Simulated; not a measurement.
Input file for the program: R-r2SCAN/def2-TZVPPD on H2S (SMILES S). Files ending in .json are basis or fitting sets from the Basis Set Exchange.

Input:
```yaml
crystal:
  periodic: [false, false, false]
  atoms:
    - {symbol: S, position_ang: [-0.09462111, 0.07228081, 0.10211770]}
    - {symbol: H, position_ang: [0.05622807, 1.40178412, 0.21974022]}
    - {symbol: H, position_ang: [-1.39045405, 0.12642748, 0.45124834]}
basis:
  gaussian:
    orbitals: def2-TZVPPD.json
hamiltonian:
  xc: {name: r2SCAN}
scf: {lower_state_search: off}
```

Problem. What total energy does the run end on?

Solution. -399.3751 hartree.
